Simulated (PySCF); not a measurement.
PySCF input (PW6B95/def2-TZVPD):

```python
from pyscf import gto, scf, dft

mol = gto.M(
    atom='''
    C    -1.15560758   -0.01939183   -0.01978464
    C     0.24087785   -0.01165574   -0.00989118
    N     1.44282811    0.00934582    0.01142976
    H    -1.58379932   -0.76761383   -0.68871887
    H    -1.51517606   -0.12623595    1.03235025
    H    -1.51244297    1.01471445   -0.24558477
    ''',
    basis='def2-tzvpd',
    charge=1,
    spin=1,
    verbose=4,
)

mf = dft.UKS(mol, xc='pw6b95').density_fit(auxbasis='def2-universal-jkfit')
mf.grids.level = 3
mf.conv_tol = 1e-9
mf.max_cycle = 100
mf.max_memory = 1500
mf.kernel()
if not mf.converged:
    mf = mf.newton()
    mf.kernel(mf.make_rdm1())
for _ in range(2):
    mo, _, stable, _ = mf.stability(return_status=True)
    if stable:
        break
    mf.kernel(mf.make_rdm1(mo, mf.mo_occ))
mf.analyze()
```

End of the output:

```
Extra cycle  E= -132.529596957348  delta_E= 5.97e-13  |g|= 4.07e-06  |ddm|= 4.63e-06
converged SCF energy = -132.529596957348  <S^2> = 0.75422806  2S+1 = 2.0042236
uhf_internal: lowest eigs of H = [0.01378845 0.08613766 0.28328975]
<class 'pyscf.df.df_jk.DFUKS'> wavefunction is stable in the internal stability analysis
**** SCF Summaries ****
Total Energy =                        -132.529596957348133
Nuclear Repulsion Energy =              58.305371304953979
One-electron Energy =                 -286.564322603816663
Two-electron Energy =                   95.729354341514551
Two-electron Coulomb Energy =          114.356781894706543
DFT Exchange-Correlation Energy =      -18.627427553191989
HOMO-LUMO gap [eV] =                     3.267708578672319
**** MO energy ****
                             alpha | beta                alpha | beta
MO #1   energy= -14.8382963705967  | -14.8266747143738  occ= 1 | 1
MO #2   energy= -10.7059058323188  | -10.7034739734828  occ= 1 | 1
MO #3   energy= -10.6162287733715  | -10.6150248148757  occ= 1 | 1
MO #4   energy= -1.29200300751628  | -1.25114125710794  occ= 1 | 1
MO #5   energy= -1.10018678397546  | -1.0917045632683   occ= 1 | 1
MO #6   energy= -0.828188311706221 | -0.817619811754412 occ= 1 | 1
MO #7   energy= -0.769432729122174 | -0.762321260434511 occ= 1 | 1
MO #8   energy= -0.766772793630108 | -0.72807035432684  occ= 1 | 1
MO #9   energy= -0.715132346381246 | -0.695416921957409 occ= 1 | 1
MO #10  energy= -0.679598772915147 | -0.647292675269441 occ= 1 | 1
MO #11  energy= -0.661660296420472 | -0.527206598938356 occ= 1 | 0
MO #12  energy= -0.301495606355491 | -0.270955485761374 occ= 0 | 0
MO #13  energy= -0.280211908805536 | -0.248846787612838 occ= 0 | 0
MO #14  energy= -0.194087239202496 | -0.191002621270435 occ= 0 | 0
MO #15  energy= -0.118497655946029 | -0.115846732993102 occ= 0 | 0
MO #16  energy= -0.118224191849117 | -0.110480497386698 occ= 0 | 0
MO #17  energy= -0.105275196593229 | -0.103867423891269 occ= 0 | 0
MO #18  energy= -0.093856050531372 | -0.0887453416214177 occ= 0 | 0
MO #19  energy= -0.0851841220606701 | -0.082094059584373 occ= 0 | 0
MO #20  energy= -0.084368484377387 | -0.0820884161965501 occ= 0 | 0
MO #21  energy= -0.033129824668383 | -0.0302950239556993 occ= 0 | 0
MO #22  energy= -0.0315555245649882 | -0.0259101638461256 occ= 0 | 0
MO #23  energy= -0.0246664540043621 | -0.021197216150622 occ= 0 | 0
MO #24  energy= 0.00331897224473961 | 0.00573723388729492 occ= 0 | 0
MO #25  energy= 0.0343459986160751 | 0.0403643757457094 occ= 0 | 0
MO #26  energy= 0.0434990927438533 | 0.0474799687539819 occ= 0 | 0
MO #27  energy= 0.0683063690929141 | 0.0707120625984228 occ= 0 | 0
MO #28  energy= 0.0687383674005373 | 0.0735167728559194 occ= 0 | 0
MO #29  energy= 0.0700859803480604 | 0.0746645991364662 occ= 0 | 0
MO #30  energy= 0.077484785807844  | 0.0790492474058201 occ= 0 | 0
MO #31  energy= 0.0822633850817523 | 0.0887613973804722 occ= 0 | 0
MO #32  energy= 0.0975705734249954 | 0.0993730070819706 occ= 0 | 0
MO #33  energy= 0.110468936007121  | 0.111667886415907  occ= 0 | 0
MO #34  energy= 0.11288917595678   | 0.114144409337304  occ= 0 | 0
MO #35  energy= 0.149819734318434  | 0.151500095517186  occ= 0 | 0
MO #36  energy= 0.186208976406254  | 0.188152758141269  occ= 0 | 0
MO #37  energy= 0.193883931545221  | 0.196320486041469  occ= 0 | 0
MO #38  energy= 0.211995254219373  | 0.214112935005063  occ= 0 | 0
MO #39  energy= 0.224057732106522  | 0.226389128178098  occ= 0 | 0
MO #40  energy= 0.239306051356222  | 0.243355479416259  occ= 0 | 0
MO #41  energy= 0.242140381000573  | 0.244680270096367  occ= 0 | 0
MO #42  energy= 0.249002338590259  | 0.253210908117787  occ= 0 | 0
MO #43  energy= 0.265030659453489  | 0.267822588089799  occ= 0 | 0
MO #44  energy= 0.286857190818803  | 0.287983571679699  occ= 0 | 0
MO #45  energy= 0.287567903833317  | 0.294126944815357  occ= 0 | 0
MO #46  energy= 0.351201611228023  | 0.354274641631386  occ= 0 | 0
MO #47  energy= 0.357329361337438  | 0.360681567080401  occ= 0 | 0
MO #48  energy= 0.360954939028681  | 0.364343759424813  occ= 0 | 0
MO #49  energy= 0.397201450442046  | 0.400946028563469  occ= 0 | 0
MO #50  energy= 0.399596257145011  | 0.401164045589559  occ= 0 | 0
MO #51  energy= 0.434313538572415  | 0.436439320960754  occ= 0 | 0
MO #52  energy= 0.442498020953214  | 0.453837895727331  occ= 0 | 0
MO #53  energy= 0.450918878063197  | 0.456161932278643  occ= 0 | 0
MO #54  energy= 0.459472642731243  | 0.463087300623807  occ= 0 | 0
MO #55  energy= 0.492581505089074  | 0.496326735544039  occ= 0 | 0
MO #56  energy= 0.492759393543728  | 0.510093875120502  occ= 0 | 0
MO #57  energy= 0.515434031557243  | 0.51891455934204   occ= 0 | 0
MO #58  energy= 0.568184027637024  | 0.575780733820886  occ= 0 | 0
MO #59  energy= 0.571824649394957  | 0.579809846624534  occ= 0 | 0
MO #60  energy= 0.586557481558144  | 0.593610459932888  occ= 0 | 0
MO #61  energy= 0.595591859543376  | 0.601346076910033  occ= 0 | 0
MO #62  energy= 0.636790201104051  | 0.645242718214555  occ= 0 | 0
MO #63  energy= 0.668081073677916  | 0.671122530767388  occ= 0 | 0
MO #64  energy= 0.72460244714339   | 0.73305226348856   occ= 0 | 0
MO #65  energy= 0.859446368948796  | 0.866025894087951  occ= 0 | 0
MO #66  energy= 0.873693191509797  | 0.886278408144864  occ= 0 | 0
MO #67  energy= 0.962993249248296  | 0.983691964483032  occ= 0 | 0
MO #68  energy= 0.984804805695053  | 0.990603947148416  occ= 0 | 0
MO #69  energy= 0.997930308042621  | 1.00143477862997   occ= 0 | 0
MO #70  energy= 1.14878478992311   | 1.17194860594392   occ= 0 | 0
MO #71  energy= 1.15360567866163   | 1.17632238149427   occ= 0 | 0
MO #72  energy= 1.26331668570968   | 1.26711392043166   occ= 0 | 0
MO #73  energy= 1.32646121111126   | 1.33911512905056   occ= 0 | 0
MO #74  energy= 1.34200503420308   | 1.34418344391952   occ= 0 | 0
MO #75  energy= 1.3551914676108    | 1.36595961528173   occ= 0 | 0
MO #76  energy= 1.35795236713382   | 1.36689737192226   occ= 0 | 0
MO #77  energy= 1.49482561391031   | 1.50348024239731   occ= 0 | 0
MO #78  energy= 1.51151941728507   | 1.51468948318049   occ= 0 | 0
MO #79  energy= 1.51919684636469   | 1.52281863645883   occ= 0 | 0
MO #80  energy= 1.5263033284145    | 1.54449359113849   occ= 0 | 0
MO #81  energy= 1.55613703667203   | 1.56120231531599   occ= 0 | 0
MO #82  energy= 1.604060233144     | 1.60899756660639   occ= 0 | 0
MO #83  energy= 1.70328032153708   | 1.71312510671498   occ= 0 | 0
MO #84  energy= 1.7922893113247    | 1.80335526990602   occ= 0 | 0
MO #85  energy= 1.82802087548214   | 1.83435584028939   occ= 0 | 0
MO #86  energy= 1.99791125844041   | 2.00416051125442   occ= 0 | 0
MO #87  energy= 2.05274746815707   | 2.06130614470606   occ= 0 | 0
MO #88  energy= 2.05890941591553   | 2.08674867205147   occ= 0 | 0
MO #89  energy= 2.09589924046334   | 2.10281921755382   occ= 0 | 0
MO #90  energy= 2.15812734320924   | 2.16392628670894   occ= 0 | 0
MO #91  energy= 2.25696513461983   | 2.26949121020357   occ= 0 | 0
MO #92  energy= 2.28494169748237   | 2.29844497536056   occ= 0 | 0
MO #93  energy= 2.28796205176059   | 2.30185517530234   occ= 0 | 0
MO #94  energy= 2.30050905533218   | 2.31177560006506   occ= 0 | 0
MO #95  energy= 2.31705248771094   | 2.32543271366696   occ= 0 | 0
MO #96  energy= 2.33896682454277   | 2.34753243808232   occ= 0 | 0
MO #97  energy= 2.35246232468327   | 2.37313001596249   occ= 0 | 0
MO #98  energy= 2.40736520255235   | 2.41469819935001   occ= 0 | 0
MO #99  energy= 2.51255742290498   | 2.51849147318993   occ= 0 | 0
MO #100 energy= 2.56578338567176   | 2.5731862791851    occ= 0 | 0
MO #101 energy= 2.60201235583697   | 2.60512261918356   occ= 0 | 0
MO #102 energy= 2.71718731185419   | 2.72584714607933   occ= 0 | 0
MO #103 energy= 2.72309846386351   | 2.73758148981433   occ= 0 | 0
MO #104 energy= 2.74524129349779   | 2.76021432609063   occ= 0 | 0
[...]
```
